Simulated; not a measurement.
Breaking the C2–F1 bond in CF4 (SMILES FC(F)(F)F) (multiplicity 1 held, fragments rigid). Energies count from the point at 1.326 Å.
Geometry at that point (charge 0, multiplicity 1):
```xyz
5

F     -0.0509    -1.0357    -0.8265
C      0.0000     0.0000     0.0000
F     -0.1366     1.1238    -0.6906
F     -0.9800    -0.0948     0.8883
F      1.1674     0.0067     0.6288
```

Restricted levels (R-, RO-) in cc, def2 and unpolarised 6-31G sets keep to the state of the molecule at rest. Unrestricted levels (U-) break spin symmetry where that is lower. Curves can end on different states.

Cores are frozen in the correlated methods.

Programs: an electronic-structure code. Each number belongs to the level named beside it.

Energies in kcal/mol.

```csv
R (Å),R-HF/cc-pVDZ,R-MP2/cc-pVDZ,U-MP2/cc-pVDZ,R-SCS-MP2/cc-pVDZ
1.061,55.9,66.0,66.0,66.4
1.193,7.0,12.0,12.0,12.2
1.326,0.0,0.0,0.0,0.0
1.459,12.0,6.9,6.9,6.7
1.591,31.9,21.6,21.6,21.2
1.790,65.6,47.9,59.1,47.2
1.989,97.8,73.2,102.1,72.1
2.321,143.0,107.5,123.3,105.4
2.652,178.2,130.7,128.7,127.2
3.050,210.3,144.8,131.2,138.8
3.580,239.0,142.7,131.2,131.8
4.243,258.4,119.7,131.5,101.5
```

Doubts at one or more of the structures used: a restricted determinant that unrestricted orbitals would lower (R-HF/cc-pVDZ, R-MP2/cc-pVDZ, R-SCS-MP2/cc-pVDZ); a spin-contaminated determinant (U-MP2/cc-pVDZ).
